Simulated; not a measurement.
## Molecular dynamics of CH5FN

Input:

```yaml
crystal:
  periodic: [false, false, false]
  atoms:
    - { symbol: H, position_ang: [-0.2971, -0.1119, 0.1672] }
    - { symbol: "N", position_ang: [-0.5381, -1.0154, 1.1274] }
    - { symbol: C, position_ang: [0.1192, 0.7724, -0.8272] }
    - { symbol: F, position_ang: [1.0176, 1.5868, -0.237] }
    - { symbol: H, position_ang: [-0.3243, -1.9066, 0.6865] }
    - { symbol: H, position_ang: [0.1977, -0.839, 1.8065] }
    - { symbol: H, position_ang: [0.5936, 0.1892, -1.6098] }
    - { symbol: H, position_ang: [-0.7686, 1.3245, -1.1137] }
magnetization:
  spin_polarized: true
  initial_magnetization: 1
basis:
  gaussian: { orbitals: "6-31G*" }
hamiltonian:
  xc: lda
md:
  timestep: 0.5
  n_steps: 150
  ensemble: nve
  temperature: 100.0
  initial_velocities: maxwell_boltzmann
  seed: 326969
```

Command:

```bash
$ dft run input.yaml --threads 1 --pin off --max-ram 2048MiB --backend cpu --events-out ev --progress --plain --runs-dir out
```

It starts from a rough guess of a transition structure, not a stationary point.

Output, in part (one step line in 6, the closing report, with atoms numbered from 0):

```
md step     0: t =     0.00 fs  T =   100.0 K  F+E_penalty+E_count = -5281.49696721 eV  E_kin = 0.077556 eV  conserved = -5281.41941121 eV  (40 SCF iters)
md step     6: t =     3.00 fs  T =   102.3 K  F+E_penalty+E_count = -5281.49869334 eV  E_kin = 0.079332 eV  conserved = -5281.41936141 eV  (32 SCF iters)
md step    12: t =     6.00 fs  T =   184.4 K  F+E_penalty+E_count = -5281.56219739 eV  E_kin = 0.142979 eV  conserved = -5281.41921879 eV  (32 SCF iters)
md step    18: t =     9.00 fs  T =   396.1 K  F+E_penalty+E_count = -5281.72778115 eV  E_kin = 0.307168 eV  conserved = -5281.42061292 eV  (30 SCF iters)
md step    24: t =    12.00 fs  T =   144.8 K  F+E_penalty+E_count = -5281.52941418 eV  E_kin = 0.112285 eV  conserved = -5281.41712913 eV  (30 SCF iters)
md step    30: t =    15.00 fs  T =   430.2 K  F+E_penalty+E_count = -5281.75510552 eV  E_kin = 0.333636 eV  conserved = -5281.42146924 eV  (30 SCF iters)
md step    36: t =    18.00 fs  T =   110.2 K  F+E_penalty+E_count = -5281.50420015 eV  E_kin = 0.085460 eV  conserved = -5281.41873971 eV  (32 SCF iters)
md step    42: t =    21.00 fs  T =   318.4 K  F+E_penalty+E_count = -5281.66717560 eV  E_kin = 0.246919 eV  conserved = -5281.42025700 eV  (31 SCF iters)
md step    48: t =    24.00 fs  T =   101.1 K  F+E_penalty+E_count = -5281.49573461 eV  E_kin = 0.078398 eV  conserved = -5281.41733709 eV  (30 SCF iters)
md step    54: t =    27.00 fs  T =   442.9 K  F+E_penalty+E_count = -5281.76611011 eV  E_kin = 0.343480 eV  conserved = -5281.42262977 eV  (31 SCF iters)
md step    60: t =    30.00 fs  T =   125.0 K  F+E_penalty+E_count = -5281.51546410 eV  E_kin = 0.096975 eV  conserved = -5281.41848889 eV  (31 SCF iters)
md step    66: t =    33.00 fs  T =   438.4 K  F+E_penalty+E_count = -5281.76094765 eV  E_kin = 0.339976 eV  conserved = -5281.42097207 eV  (30 SCF iters)
md step    72: t =    36.00 fs  T =   204.8 K  F+E_penalty+E_count = -5281.57576914 eV  E_kin = 0.158849 eV  conserved = -5281.41692032 eV  (29 SCF iters)
md step    78: t =    39.00 fs  T =   452.4 K  F+E_penalty+E_count = -5281.77202545 eV  E_kin = 0.350890 eV  conserved = -5281.42113520 eV  (30 SCF iters)
md step    84: t =    42.00 fs  T =   197.0 K  F+E_penalty+E_count = -5281.57195488 eV  E_kin = 0.152753 eV  conserved = -5281.41920168 eV  (31 SCF iters)
md step    90: t =    45.00 fs  T =   319.4 K  F+E_penalty+E_count = -5281.66689786 eV  E_kin = 0.247687 eV  conserved = -5281.41921134 eV  (31 SCF iters)
md step    96: t =    48.00 fs  T =   319.5 K  F+E_penalty+E_count = -5281.66894615 eV  E_kin = 0.247829 eV  conserved = -5281.42111751 eV  (30 SCF iters)
md step   102: t =    51.00 fs  T =   484.9 K  F+E_penalty+E_count = -5281.79936511 eV  E_kin = 0.376049 eV  conserved = -5281.42331600 eV  (29 SCF iters)
md step   108: t =    54.00 fs  T =   220.5 K  F+E_penalty+E_count = -5281.58990304 eV  E_kin = 0.171004 eV  conserved = -5281.41889906 eV  (32 SCF iters)
md step   114: t =    57.00 fs  T =   386.9 K  F+E_penalty+E_count = -5281.72018646 eV  E_kin = 0.300082 eV  conserved = -5281.42010413 eV  (31 SCF iters)
md step   120: t =    60.00 fs  T =   186.4 K  F+E_penalty+E_count = -5281.56225131 eV  E_kin = 0.144544 eV  conserved = -5281.41770721 eV  (29 SCF iters)
md step   126: t =    63.00 fs  T =   498.7 K  F+E_penalty+E_count = -5281.81004018 eV  E_kin = 0.386788 eV  conserved = -5281.42325200 eV  (29 SCF iters)
md step   132: t =    66.00 fs  T =   104.1 K  F+E_penalty+E_count = -5281.49873716 eV  E_kin = 0.080714 eV  conserved = -5281.41802289 eV  (32 SCF iters)
md step   138: t =    69.00 fs  T =   506.6 K  F+E_penalty+E_count = -5281.81632758 eV  E_kin = 0.392889 eV  conserved = -5281.42343891 eV  (30 SCF iters)
md step   144: t =    72.00 fs  T =   159.6 K  F+E_penalty+E_count = -5281.54144322 eV  E_kin = 0.123750 eV  conserved = -5281.41769357 eV  (29 SCF iters)
md step   150: t =    75.00 fs  T =   321.3 K  F+E_penalty+E_count = -5281.66910532 eV  E_kin = 0.249167 eV  conserved = -5281.41993879 eV  (28 SCF iters)
Total energy: -5281.66912261 eV, -194.0977602121 hartree
Atom 0 at    -0.733575    -0.318548     0.405188 Å, force     0.604224    -1.657052     2.009544 eV/Å
Atom 1 at    -0.529039    -1.097118     1.215220 Å, force    -0.026908     0.914606    -2.456761 eV/Å
Atom 2 at     0.128313     0.958282    -1.026251 Å, force     0.398980    -0.375523     0.708859 eV/Å
Atom 3 at     1.011788     1.508808    -0.193739 Å, force     0.059078    -0.091700    -0.142649 eV/Å
Atom 4 at     0.222568    -1.693176     0.782094 Å, force    -0.617352     0.384305     0.256973 eV/Å
Atom 5 at    -0.036688    -0.623964     1.978242 Å, force     0.034912     0.437411     0.083962 eV/Å
Atom 6 at     0.457887     0.034454    -1.527138 Å, force    -0.067974     0.257321    -0.101565 eV/Å
Atom 7 at    -0.633846     1.648038    -1.365561 Å, force    -0.384959     0.130632    -0.358363 eV/Å
Dipole moment:     0.241707     0.160261    -0.315180 e Å
```

All steps were run. The conserved energy stayed within 0.67 meV per atom of its start (net change -0.066 meV per atom), so the integration is sound. The system heated up, since it started high on the potential surface and ran downhill. A run of 0.075 ps of so small a system gives no equilibrium averages.

The step under study would form H1–C3 and break H1–N2. These pairs go: H1–C3 1.39 → 2.10 Å, H1–N2 1.34 → 1.14 Å. In the last frame they stand as before the step (other bonds may differ from the relaxed reactants and products). It ends as CH2F + H3N. Pairs count as bonded within 1.25 times the sum of covalent radii (0.12 Å more for H–H).

Last frame:

```xyz
8
Properties=species:S:1:pos:R:3
H -0.734 -0.319 0.405
N -0.529 -1.097 1.215
C 0.128 0.958 -1.026
F 1.012 1.509 -0.194
H 0.223 -1.693 0.782
H -0.037 -0.624 1.978
H 0.458 0.035 -1.527
H -0.634 1.648 -1.366
```

Time of the run: 6.8 min on 1 CPU thread of a shared host.
